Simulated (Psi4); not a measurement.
# SiH2Cl (chlorosilyl radical): a chain of runs

Wanted: a geometry optimisation (UCAM-B3LYP/6-31G), then vibrational wavenumbers, then the energy (USCS-MP2/aug-cc-pVDZ), then the vertical excitations (TD-CAM-B3LYP/6-31G) of SiH2Cl (chlorosilyl radical). 

Program for the calculation: Psi4 1.11.

## (1) Starting point

The species is SiH2Cl (4 atoms), meant as a doublet with charge 0. As SMILES, `[SiH2]Cl`. Geometry: relaxed at GFN2-xTB. The run starts from this shape.

Bond lengths: Si1–Cl2 2.022 Å, Si1–H3 1.451 Å, Si1–H4 1.451 Å. Angles: Cl2–Si1–H3 110.3°, Cl2–Si1–H4 110.2°, H3–Si1–H4 114.9°.

## (2) A structure relaxation at UCAM-B3LYP/6-31G (density fitting) (run 1)

input.in reads:

```
memory 1600 MB

molecule geom {
  0 2
  Si    -0.283580     0.237700     0.131590
  Cl     1.597690    -0.059610     0.811090
  H     -1.065000    -0.978280     0.263310
  H     -0.249110     0.800200    -1.205980
  units angstrom
  symmetry c1
}

set {
  reference    uks
  geom_maxiter 60
}

result, w = opt('cam-b3lyp/6-31G', return_wfn=True)
print_variables()
```

Run with:

```sh
$ psi4 -i input.in -o input.out -n 1
```

input.out:

```text
Psi4 1.11 release

gradient() will perform analytic gradient computation.

   => Loading Basis Set <=

    Name: 6-31G
    Role: ORBITAL
    Keyword: BASIS

         ---------------------------------------------------------
                                   SCF
                              UKS Reference
                        1 Threads,   1525 MiB Core
         ---------------------------------------------------------

  ==> Geometry <==

    Molecular point group: c1
    Full point group: C1

    Geometry (in Angstrom), charge = 0, multiplicity = 2:

       Center              X                  Y                   Z               Mass
    ------------   -----------------  -----------------  -----------------  -----------------
         SI          -1.001102643475     0.170180724397    -0.347068250065    27.976926534650
         CL           0.880167356525    -0.127129275603     0.332431749935    34.968852682000
         H           -1.782522643475    -1.045799275603    -0.215348250065     1.007825032230
         H           -0.966632643475     0.732680724397    -1.684638250065     1.007825032230

  Running in c1 symmetry.

  Rotational constants: A =      4.60223  B =      0.24285  C =      0.23483 [cm^-1]
  Rotational constants: A = 137971.49423  B =   7280.47157  C =   7039.97019 [MHz]
  Nuclear repulsion =   78.978688451799243

  Charge       = 0
  Multiplicity = 2
  Electrons    = 33
  Nalpha       = 17
  Nbeta        = 16

  ==> Algorithm <==

  SCF Algorithm Type is DF.
  DIIS enabled.
  MOM disabled.
  Fractional occupation disabled.
  Guess Type is SAD.
  Energy threshold   = 1.00e-08
  Density threshold  = 1.00e-08
  Integral threshold = 1.00e-12

  ==> Primary Basis <==

  Basis Set: 6-31G
    Blend: 6-31G
    Number of shells: 18
    Number of basis functions: 30
    Number of Cartesian functions: 30
    Spherical Harmonics?: false
    Max angular momentum: 1

  ==> DFT Potential <==

   => LibXC <=

    Version 7.1.2

   => Composite Functional: CAM-B3LYP <=

    CAM-B3LYP Hyb-GGA Exchange-Correlation Functional

    Deriv               =              1
    GGA                 =           TRUE
    Meta                =          FALSE

    Exchange Hybrid     =           TRUE
    MP2 Hybrid          =          FALSE

   => Exchange Functionals <=

    0.3500         Becke 88 [omega = 0.3300]
    0.4600   Short-range recipe for B88 functional - erf [omega = 0.3300]

   => Exact (HF) Exchange <=

    0.4600            HF,LR [omega = 0.3300]
    0.1900               HF

   => Correlation Functionals <=

    0.1900   Vosko, Wilk & Nusair (VWN5)
    0.8100   Lee, Yang & Parr

   => LibXC Density Thresholds  <==

    XC_HYB_GGA_XC_CAM_B3LYP:  1.00E-14

   => Molecular Quadrature <=

    Radial Scheme          =       TREUTLER
    Pruning Scheme         =           NONE
    Nuclear Scheme         =       TREUTLER

    Blocking Scheme        =         OCTREE
    BS radius alpha        =              1
    Pruning alpha          =              1
    Radial Points          =             75
    Spherical Points       =            302
    Total Points           =          86331
    Total Blocks           =            706
    Max Points             =            256
    Max Functions          =             30
    Weights Tolerance      =       1.00E-15

   => Loading Basis Set <=

    Name: (6-31G AUX)
    Role: JKFIT
    Keyword: DF_BASIS_SCF

  ==> Integral Setup <==

  DFHelper Memory: AOs need 0.007 GiB; user supplied 1.055 GiB.
  SCF_SUBTYPE=INCORE selected. In-core MEM_DF algorithm will be used.
  Using in-core AOs.

  ==> MemDFJK: Density-Fitted J/K Matrices <==

    J tasked:                   Yes
    K tasked:                   Yes
    wK tasked:                  Yes
    Omega:                3.300E-01
    Memory [MiB]:              1080
    Algorithm:                 Core
    Schwarz Cutoff:           1E-12
    Mask sparsity (%):       1.1111
    Fitting Condition:        1E-10

   => Auxiliary Basis Set <=

  Basis Set: (6-31G AUX)
    Blend: CC-PVDZ-JKFIT
    Number of shells: 90
    Number of basis functions: 310
    Number of Cartesian functions: 310
    Spherical Harmonics?: false
    Max angular momentum: 3

  Cached 100.0% of DFT collocation blocks in 0.062 [GiB].

  Minimum eigenvalue in the overlap matrix is 2.7069781131E-02.
  Reciprocal condition number of the overlap matrix is 7.5481913599E-03.
    Using symmetric orthogonalization.

  ==> Pre-Iterations <==

  SCF Guess: Superposition of Atomic Densities via on-the-fly atomic UHF (no occupation information).

   -------------------------
    Irrep   Nso     Nmo
   -------------------------
     A         30      30
   -------------------------
    Total      30      30
   -------------------------

  ==> Iterations <==

                           Total Energy        Delta E     RMS |[F,P]|

   @DF-UKS iter SAD:  -750.58032367931150   -7.50580e+02   0.00000e+00
[... 4 lines left out ...]
   @DF-UKS iter   5:  -750.79640465472528   -8.81217e-06   2.30825e-05 DIIS
[... 4 lines left out ...]
   @DF-UKS iter  10:  -750.79640600444043   -1.11413e-11   1.07590e-08 DIIS
[... 12 lines left out ...]
   @S^2 Observed:                7.509726413E-01
[... 51 lines left out ...]
    Nuclear Repulsion Energy =             78.9786884517992434
[... 4 lines left out ...]
    VV10 Nonlocal Energy =                  0.0000000000000000
[... 100 lines left out ...]
    Weights Tolerance      =       1.00E-15
[... 132 lines left out ...]
    Weights Tolerance      =       1.00E-15
[... 62 lines left out ...]
   @DF-UKS iter   3:  -750.80511528469731   -1.85145e-05   5.27475e-05 DIIS
[... 4 lines left out ...]
   @DF-UKS iter   8:  -750.80511926534871   -1.99634e-10   6.71298e-08 DIIS
[... 12 lines left out ...]
   @S^2 Expected:                7.500000000E-01
[... 11 lines left out ...]
  @DF-UKS Final Energy:  -750.80511926536280
[... 7 lines left out ...]
    Empirical Dispersion Energy =           0.0000000000000000
[... 27 lines left out ...]
 Dipole Z            :          1.7915688           -2.1867666           -0.3951978
[... 96 lines left out ...]
	  Convergence Criteria     1.00e-06 *    3.00e-04 *             o    1.20e-03 *             o
[... 90 lines left out ...]
   @DF-UKS iter   2:  -750.80651999891120   -4.16158e-05   1.95095e-04 DIIS/ADIIS
[... 4 lines left out ...]
   @DF-UKS iter   7:  -750.80654415297590   -3.25770e-09   1.60470e-07 DIIS
[... 12 lines left out ...]
   @S^2 Expected:                7.500000000E-01
[... 11 lines left out ...]
  @DF-UKS Final Energy:  -750.80654415304798
[... 7 lines left out ...]
    Empirical Dispersion Energy =           0.0000000000000000
[... 27 lines left out ...]
 Dipole Z            :          1.8187857           -2.2124853           -0.3936996
[... 96 lines left out ...]
	  Convergence Criteria     1.00e-06 *    3.00e-04 *             o    1.20e-03 *             o
[... 90 lines left out ...]
   @DF-UKS iter   2:  -750.80665869127233   -4.04529e-06   6.91109e-05 DIIS
[... 4 lines left out ...]
   @DF-UKS iter   7:  -750.80666163951230   -2.64549e-10   5.05401e-08 DIIS
[... 12 lines left out ...]
   @S^2 Observed:                7.510168895E-01
[... 14 lines left out ...]
    Nuclear Repulsion Energy =             73.8591031967257408
[... 4 lines left out ...]
    VV10 Nonlocal Energy =                  0.0000000000000000
[... 68 lines left out ...]
    Weights Tolerance      =       1.00E-15
[... 121 lines left out ...]
    Weights Tolerance      =       1.00E-15
[... 24 lines left out ...]
   @DF-UKS iter   3:  -750.80667012875620   -1.98251e-07   1.66401e-06 DIIS
[... 4 lines left out ...]
  Energy and wave function converged.
[... 12 lines left out ...]
   @S   Observed:                5.000000000E-01
[... 14 lines left out ...]
    Two-Electron Energy =                 397.5690523418834346
[... 27 lines left out ...]
 Dipole X            :          2.5201665           -3.5614890           -1.0413225
[... 91 lines left out ...]
	Measures of convergence in internal coordinates in au.
[... 95 lines left out ...]
   @DF-UKS iter   0:  -750.80640442640799   -7.50806e+02   6.24790e-05
[... 4 lines left out ...]
   @DF-UKS iter   5:  -750.80667114469873   -6.66205e-11   6.48626e-08 DIIS
[... 12 lines left out ...]
   @S^2 Expected:                7.500000000E-01
[... 48 lines left out ...]
  @DF-UKS Final Energy:  -750.80667114471430
[... 7 lines left out ...]
    Empirical Dispersion Energy =           0.0000000000000000
[... 27 lines left out ...]
 Dipole Z            :          1.8192074           -2.2165451           -0.3973377
[... 2 lines left out ...]
 ------------------------------------------------------------------------------------

	total time  =          1 seconds =       0.02 minutes

         ------------------------------------------------------------
                                   SCF GRAD
         ------------------------------------------------------------

  ==> Geometry <==

    Molecular point group: c1
    Full point group: C1

    Geometry (in Angstrom), charge = 0, multiplicity = 2:

       Center              X                  Y                   Z               Mass
    ------------   -----------------  -----------------  -----------------  -----------------
         SI          -1.088579438310     0.208809341784    -0.350270142474    27.976926534650
         CL           0.952875247172    -0.156323525083     0.338613469275    34.968852682000
         H           -1.835437088406    -1.089880083346    -0.265937066713     1.007825032230
         H           -1.008158851675     0.717405414180    -1.759655089304     1.007825032230

  Nuclear repulsion =   73.714088249065526

   => Molecular Quadrature <=

    Radial Scheme          =       TREUTLER
    Pruning Scheme         =           NONE
    Nuclear Scheme         =       TREUTLER

    Blocking Scheme        =         OCTREE
    BS radius alpha        =              1
    Pruning alpha          =              1
    Radial Points          =             75
    Spherical Points       =            302
    Total Points           =          86454
    Total Blocks           =            709
    Max Points             =            256
    Max Functions          =             29
    Weights Tolerance      =       1.00E-15

  -Total Gradient:
     Atom            X                  Y                   Z
    ------   -----------------  -----------------  -----------------
       1        0.000178809507     0.000003378285     0.000102390931
       2       -0.000156771490     0.000039851115    -0.000038048519
       3       -0.000007434098    -0.000001381869    -0.000039127357
       4       -0.000021323131    -0.000030441514    -0.000015135247

	total time  =          1 seconds =       0.02 minutes

    			-----------------------------------------

    			 OPTKING 3.0: for geometry optimizations

    			        with contributions from

    			-----------------------------------------

	                            ===> Fragment 1 <==

	 Z (Atomic Numbers)          Masses                          Geom
	      14.000000            27.976927         -2.05711700  0.39459247 -0.66191464
	      17.000000            34.968853          1.80067325 -0.29540865  0.63988672
	       1.000000             1.007825         -3.46847342 -2.05957487 -0.50254822
	       1.000000             1.007825         -1.90514412  1.35569975 -3.32526619

	 - Coordinate -           - BOHR/RAD -       - ANG/DEG -
	 R(1,2)           =         4.129568           2.185273
	 R(1,3)           =         2.835536           1.500501
	 R(1,4)           =         2.835536           1.500501
[... 5 lines of this table left out ...]
	 O(4,1,2,3)       =         0.959867          54.996351

	        --- Internal Coordinate Step in ANG or DEG, aJ/ANG or AJ/DEG ---
	-------------------------------------------------------------------------------
	           Coordinate      Previous         Force          Change          New
	           ----------      --------        ------          ------        ------
	               R(1,2)       2.18527        0.00133        0.00054       2.18581
	               R(1,3)       1.50050       -0.00002       -0.00002       1.50049
	               R(1,4)       1.50050       -0.00002       -0.00002       1.50049
[... 5 lines of this table left out ...]
	           O(4,1,2,3)      54.99635       -0.00000       -0.02563      54.97072
	-------------------------------------------------------------------------------

	                                 ==> Convergence Check <==

	Measures of convergence in internal coordinates in au.

	Criteria marked as inactive (o), active & met (*), and active & unmet ( ).

	----------------------------------------------------------------------------------------------
	   Step    Total Energy     Delta E     Max Force     RMS Force      Max Disp      RMS Disp
	----------------------------------------------------------------------------------------------
	  Convergence Criteria     1.00e-06 *    3.00e-04 *             o    1.20e-03 *             o
	----------------------------------------------------------------------------------------------
	     6    -750.80667114   -1.01e-06      1.61e-04 *    6.08e-05 o    1.01e-03 *    4.87e-04 o  ~
	----------------------------------------------------------------------------------------------

Next Geometry in Ang
	Fragment 1 (Ang)

	   Si  -1.0888667745   0.2087223520  -0.3505298070
	   Cl   0.9530642675  -0.1563534228   0.3386740437
	    H  -1.8354948711  -1.0900457471  -0.2656538081
	    H  -1.0080027531   0.7176879655  -1.7597392578

    Final optimized geometry and variables:
    Molecular point group: c1
    Full point group: C1

    Geometry (in Angstrom), charge = 0, multiplicity = 2:

    SI          -1.088579438310     0.208809341784    -0.350270142474
    CL           0.952875247172    -0.156323525083     0.338613469275
    H           -1.835437088406    -1.089880083346    -0.265937066713
    H           -1.008158851675     0.717405414180    -1.759655089304

  Variable Map:
  ----------------------------------------------------------------------------
  "CURRENT ENERGY"              =>    -750.806671144714
  "CURRENT REFERENCE ENERGY"    =>    -750.806671144714
  "DD SOLVATION ENERGY"         =>       0.000000000000
  "DFT FUNCTIONAL TOTAL ENERGY" =>    -750.806671144714
  "DFT TOTAL ENERGY"            =>    -750.806671144714
  "DFT VV10 ENERGY"             =>       0.000000000000
  "DFT XC ENERGY"               =>     -38.010168480057
  "GRID ELECTRONS ALPHA"        =>      16.999999529661
  "GRID ELECTRONS BETA"         =>      16.000000151094
  "GRID ELECTRONS TOTAL"        =>      32.999999680756
  "NUCLEAR REPULSION ENERGY"    =>      73.714088249066
  "ONE-ELECTRON ENERGY"         =>   -1184.046491456286
  "OPTIMIZATION ITERATIONS"     =>       6.000000000000
  "PCM POLARIZATION ENERGY"     =>       0.000000000000
  "PE ENERGY"                   =>       0.000000000000
  "SCF ITERATION ENERGY"        =>    -750.806671144714
  "SCF ITERATIONS"              =>       7.000000000000
  "SCF TOTAL ENERGY"            =>    -750.806671144714
  "TWO-ELECTRON ENERGY"         =>     397.535900542564
  "XC GRID RADIAL POINTS"       =>      75.000000000000
  "XC GRID SPHERICAL POINTS"    =>     302.000000000000
  "XC GRID TOTAL POINTS"        =>   86454.000000000000

  Array Variable Map:
  ----------------------------------------------------------------------------
  "CURRENT DIPOLE"              =>      -1.043993398388 ... -0.397337702692 1 by 3
  "CURRENT GRADIENT"            =>       0.000178809507 ... -0.000015135247 4 by 3
  "DFT TOTAL GRADIENT"          =>       0.000178809507 ... -0.000015135247 4 by 3
  "SCF DIPOLE"                  =>      -1.043993398388 ... -0.397337702692 1 by 3
  "SCF TOTAL ENERGIES"          =>    -750.806404426408 ... -750.806671144714 1 by 8
  "SCF TOTAL GRADIENT"          =>       0.000178809507 ... -0.000015135247 4 by 3

    Psi4 run time: 0:00:13.66

[set-up sections that repeat, and orbital energies of the middle runs, are left out above]
```

On the terminal:

```text
Optimizer: Optimization complete!
```

It took 15 s on 1 thread of AMD EPYC 9R14 (Zen 4), shared host; peak memory 0.3 GiB.

Step by step:

| step | energy from the first frame kept (eV) | largest force (eV/Å) |
| --- | --- | --- |
| 0 | 0.0000 | 3.1152 |
| 1 | -0.2371 | 1.1260 |
| 2 | -0.2759 | 0.3259 |
| 3 | -0.2791 | 0.0922 |
| 4 | -0.2793 | 0.0306 |
| 5 | -0.2793 | 0.0106 |

After the run. Bond lengths: Si1–Cl2 2.185 Å, Si1–H3 1.501 Å, Si1–H4 1.501 Å. Angles: Cl2–Si1–H3 107.6°, Cl2–Si1–H4 107.6°, H3–Si1–H4 111.9°.

## (3) Vibrational wavenumbers at UCAM-B3LYP/6-31G (density fitting) (run 2)

clh2si.sdf reads:

```

     RDKit          3D

  4  3  0  0  0  0  0  0  0  0999 V2000
   -0.3711    0.2763    0.1284 Si  0  0  0  0  0  3  0  0  0  0  0  0
    1.6704   -0.0888    0.8173 Cl  0  0  0  0  0  0  0  0  0  0  0  0
   -1.1179   -1.0224    0.2127 H   0  0  0  0  0  0  0  0  0  0  0  0
   -0.2906    0.7849   -1.2810 H   0  0  0  0  0  0  0  0  0  0  0  0
  2  1  1  0
  3  1  1  0
  4  1  1  0
M  RAD  1   1   2
M  END
$$$$
```

run.py reads:

```python
import psi4
from rdkit import Chem

psi4.set_memory(1600000000)
psi4.set_num_threads(1)
psi4.set_output_file('psi4.out', False)

rd = Chem.SDMolSupplier('clh2si.sdf', removeHs=False, sanitize=False)[0]
xyz = rd.GetConformer().GetPositions()
atoms = '\n'.join(f'{a.GetSymbol()} {x:.4f} {y:.4f} {z:.4f}' for a, (x, y, z) in zip(rd.GetAtoms(), xyz))
molecule = psi4.geometry('0 2\n' + atoms + '\nsymmetry c1')

options = {'reference': 'uks', 't': 600.0, 'rotational_symmetry_number': 1}
psi4.set_options(options)

energy_value, wavefunction = psi4.frequency('cam-b3lyp/6-31G', return_wfn=True)
print(f'total energy {energy_value:.8f} hartree = {energy_value * 27.211386:.5f} eV')
print('wavenumbers / cm^-1:', wavefunction.frequencies().np.round(1))
for k in ('ZPVE', 'ENTHALPY', 'GIBBS FREE ENERGY'):
    print(f'{k}: {psi4.variable(k):.8f} Eh')
```

Run with:

```sh
$ python run.py
```

psi4.out (excerpt; [...] marks lines left out):

```text
[...]
  Running in c1 symmetry.
[...]
  Nuclear repulsion =   73.712982014879231
[...]
  Multiplicity = 2
[...]
  Nalpha       = 17
  Nbeta        = 16
[...]
    Number of basis functions: 30
[...]
   @DF-UKS iter   1:  -750.78977686965595   -3.75159e-01   5.20263e-03 DIIS/ADIIS
[...]
   @DF-UKS iter  11:  -750.80667035275542   -1.13687e-13   3.38434e-09 DIIS
[...]
   @S^2 Observed:                7.510232012E-01
[...]
  @DF-UKS Final Energy:  -750.80667035275542
   => Energetics <=
    Nuclear Repulsion Energy =             73.7057626736442444
    One-Electron Energy =               -1184.0297730944646446
    Two-Electron Energy =                 397.5271721891612628
    DFT Exchange-Correlation Energy =     -38.0098321210963945
    Empirical Dispersion Energy =           0.0000000000000000
    VV10 Nonlocal Energy =                  0.0000000000000000
    Total Energy =                       -750.8066703527554182
[...]
  -Total Gradient:
     Atom            X                  Y                   Z
    ------   -----------------  -----------------  -----------------
       1        0.000134322797    -0.000198697541     0.000592478611
       2       -0.000157139472     0.000033183851    -0.000031656016
       3       -0.000009210778    -0.000028786743     0.000008078462
       4        0.000025272676     0.000205617481    -0.000558764424
[...]
  ==> Harmonic Vibrational Analysis <==
[...]
  Freq [cm^-1]                 481.1093            616.8631            696.8749
[...]
  IR activ [km/mol]            53.3599             14.1600             73.9312
[...]
  Freq [cm^-1]                 888.6955           2161.0365           2217.0707
[...]
  IR activ [km/mol]            96.6589             65.9237             160.4505
[...]
  Total E_0, Enthalpy at 0 [K]                                                         -750.79058351 [Eh]
[...]
  Total H, Enthalpy at  600.00 [K]                                                     -750.77975744 [Eh]
[...]
  Total G, Gibbs energy at  600.00 [K]                                                 -750.84900833 [Eh]
[...]
```

On the terminal:

```text
Warning: used thermodynamics relations inappropriate for low-frequency modes: ['481.1093' '616.8631']
total energy -750.80667113 hartree = -20430.49014 eV
wavenumbers / cm^-1: [ 481.1  616.9  696.9  888.7 2161.  2217.1]
ZPVE: 0.01608762 Eh
ENTHALPY: -750.77975744 Eh
GIBBS FREE ENERGY: -750.84900833 Eh
```

It took 51 s on 1 thread of AMD EPYC 9R14 (Zen 4), shared host; peak memory 0.32 GiB.

[end of part 1 of 2]
